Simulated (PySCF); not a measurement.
Run record: geometry optimisation, `CCPCC`.

Computed with PBE0-D3(BJ)/def2-SVP geometry optimisation, gas phase (PySCF 2.14.0). Start geometry: GFN2-xTB. The input is one job of a driver script: a line of settings, then coordinates in Å.

Command:
```bash
OMP_NUM_THREADS=1 python probes_run.py task.json out
```

Input:
```
{"job": {"xc": "PBE0", "basis": "def2-SVP", "d3": "d3bj", "grid": 1, "shake": 0.01, "kind": "geom"}, "charge": 0, "multiplicity": 1}
C      2.725510     0.208800    -0.397470
C      1.343860    -0.462630    -0.358650
P      0.128570     0.458590     0.726240
C     -1.363940    -0.451930     0.231150
C     -2.652490     0.236320     0.737960
H      3.114120     0.333910     0.598040
H      3.413590    -0.337600    -1.011080
H      2.627470     1.237880    -0.831200
H      0.933410    -0.549160    -1.344690
H      1.457060    -1.466430     0.070890
H     -0.050150     1.526890    -0.146900
H     -1.324130    -1.458280     0.669690
H     -1.461510    -0.542350    -0.863570
H     -2.632530     0.341110     1.838680
H     -2.737850     1.231130     0.324780
H     -3.540040    -0.308640     0.484970
```

Output:
```
step   0  E = -499.85420213  max force = 0.033742
step   1  E = -499.85989693  max force = 0.005693
step   2  E = -499.86011318  max force = 0.001326
step   3  E = -499.86013022  max force = 0.000326
step   4  E = -499.86013569  max force = 0.000247
optimisation converged
```

Energies in Eh; «max force» is the largest Cartesian gradient component in Eh/bohr.

**Question.** How much energy does the optimisation release, in kcal/mol?

**Answer.** E(step 0) − E(last step) = 0.005934 Eh, which is 3.7 kcal/mol.

**Question.** Give the first gradient maximum in eV/Å.

**Answer.** With 1 Eh/bohr = 51.422 eV/Å, 1.735 eV/Å.

Summary of the converged run: final energy -499.86014 Eh after 4 steps; dipole 1.33 D.

**Question.** Give the final coordinates.

**Answer.** 0.040 Å rms from the input after alignment:
```
atom  x, y, z in Å
C1     2.6083    0.2418   -0.4354
C2     1.2640   -0.4698   -0.3830
P3     0.0375    0.4096    0.7084
C4    -1.5225   -0.4973    0.2465
C5    -2.7709    0.1780    0.7958
H6     3.0313    0.3761    0.5724
H7     3.3379   -0.3268   -1.0322
H8     2.5163    1.2411   -0.8901
H9     0.8500   -0.6034   -1.3961
H10    1.3875   -1.4802    0.0433
H11   -0.1657    1.5435   -0.1430
H12   -1.4252   -1.5128    0.6674
H13   -1.5883   -0.6145   -0.8481
H14   -2.7231    0.2808    1.8912
H15   -2.8994    1.1880    0.3752
H16   -3.6764   -0.3989    0.5523
```

On one thread, Arm Neoverse V2 (aarch64), on a shared host, this took 25 s wall and 0.54 GiB of memory at its peak.
Labels such as C1 count atoms from 1, the log's own numbers from 0.
